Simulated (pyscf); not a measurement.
`[GaH]=[AsH]` + `[H][H]` → `[Ga][AsH2]` [singlet] + `[H][H]`, a concerted two-bond exchange (singlet surface; Ga–H, H–H broken, As–H, H–H formed). Single points on ωB97X-D3(BJ)/def2-SVP structures (PySCF, gas phase). Energies in kcal/mol from the separated reactants.

Small-basis levels: PySCF, no dispersion term, spherical d functions. 

Task: Quick HF/STO-3G single points give ΔE‡ = 130.0 kcal/mol and ΔE = +30.1 kcal/mol. What does ωB97M-D3(BJ)/def2-TZVP give, and how far is the quick result from it?

Result: ωB97M-D3(BJ)/def2-TZVP gives ΔE‡ = 47.8 kcal/mol and ΔE = -12.3 kcal/mol. HF/STO-3G lies 82.2 kcal/mol over it in the barrier and 42.3 kcal/mol over it in the reaction energy, so on this step it does not hold to within 3.0 kcal/mol. ωB97M-D3(BJ)/def2-TZVP has limits of its own. The same reactants have a lower exit, to H₂Ga–AsH₂ (barrier +26.5 kcal/mol at ωB97M-D3(BJ)/def2-TZVP, against +47.8 kcal/mol here). This is the saddle that the search found; another between the same sides may lie lower. In the def2 sets elements up to Kr have no core potential.
